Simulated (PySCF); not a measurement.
# C3H8N: the cost of one run

The runs use PySCF 2.14.0; levels as typed in each script, gas phase, geometry from GFN2-xTB.

### Step 1. Where the work starts

SMILES `CC[CH]N`, 12 atoms, charge 0, spin multiplicity 2.

Bond lengths: C1–C2 1.541 Å, C1–H5 1.087 Å, C1–H6 1.088 Å, C1–H7 1.088 Å, C2–C3 1.481 Å, C2–H8 1.093 Å, C2–H9 1.096 Å, C3–N4 1.398 Å, C3–H10 1.074 Å, N4–H11 1.012 Å, N4–H12 1.011 Å. Angles: C2–C1–H5 110.1°, C2–C1–H6 110.5°, C2–C1–H7 110.5°, H5–C1–H6 108.3°, H5–C1–H7 108.7°, H6–C1–H7 108.6°, C1–C2–C3 112.3°, C1–C2–H8 108.7°, C1–C2–H9 107.7°, C3–C2–H8 109.6°, C3–C2–H9 110.5°, H8–C2–H9 107.9°, C2–C3–N4 120.7°, C2–C3–H10 121.2°, N4–C3–H10 116.4°, C3–N4–H11 113.4°, C3–N4–H12 114.2°, H11–N4–H12 112.1°.

Coordinates:

```xyz
12
C3H8N
C    -1.72802   -0.38089    0.20543
C    -0.59062    0.42967   -0.44537
C     0.65458    0.39444    0.35583
N     1.78853   -0.27060   -0.11863
H    -1.94454    0.00824    1.19726
H    -1.44390   -1.42650    0.30246
H    -2.63165   -0.32101   -0.39731
H    -0.39676    0.02331   -1.44171
H    -0.94147    1.46074   -0.56432
H     0.80600    1.06803    1.17823
H     1.57296   -1.03750   -0.74230
H     2.44404   -0.54036    0.60280
```

### Step 2. Density, bond paths and surface potential (HF/def2-svpd)

The input, input.py:

```python
import numpy as np
from pyscf import gto, scf, dft
from pyscf.scf import atom_ks, atom_hf
from scipy.linalg import block_diag

def solve(mol, dm0=None, hcore=None):
    mf = scf.UHF(mol) if mol.spin else scf.RHF(mol)
    mf = mf.density_fit(auxbasis='def2-universal-jkfit')
    mf.conv_tol, mf.max_cycle = 1e-8, 80
    if hcore is not None:
        mf.get_hcore = lambda *args: hcore
    mf.kernel(dm0)
    if not mf.converged:
        mf = mf.newton().run(mf.mo_coeff, mf.mo_occ, max_cycle=30)
    assert mf.converged, 'SCF not converged'
    return mf

mol = gto.M(atom='''
C     -1.72802    -0.38089     0.20543
C     -0.59062     0.42967    -0.44537
C      0.65458     0.39444     0.35583
N      1.78853    -0.27060    -0.11863
H     -1.94454     0.00824     1.19726
H     -1.44390    -1.42650     0.30246
H     -2.63165    -0.32101    -0.39731
H     -0.39676     0.02331    -1.44171
H     -0.94147     1.46074    -0.56432
H      0.80600     1.06803     1.17823
H      1.57296    -1.03750    -0.74230
H      2.44404    -0.54036     0.60280
''', basis='def2-svpd', charge=0, spin=1, verbose=4)
mf = solve(mol)
mf.analyze()
# spherically averaged free atoms, for the promolecule
atm = scf.atom_hf.get_atm_nrhf(mol)
pro = block_diag(*[(atm[a[0]][2] * atm[a[0]][3]) @ atm[a[0]][2].T for a in mol._atom])
np.savez('result.npz', e=mf.e_tot, c=mf.mo_coeff, occ=mf.mo_occ, eps=mf.mo_energy, pro=pro, dip=mf.dip_moment(verbose=0), s2=mf.spin_square()[0])
```

Started as:

```sh
OMP_NUM_THREADS=1 python input.py
```

Q: Estimate wall time and peak memory on 1 thread of Arm Neoverse V2, shared host.

About 4 s, with a peak of 0.21 GiB.
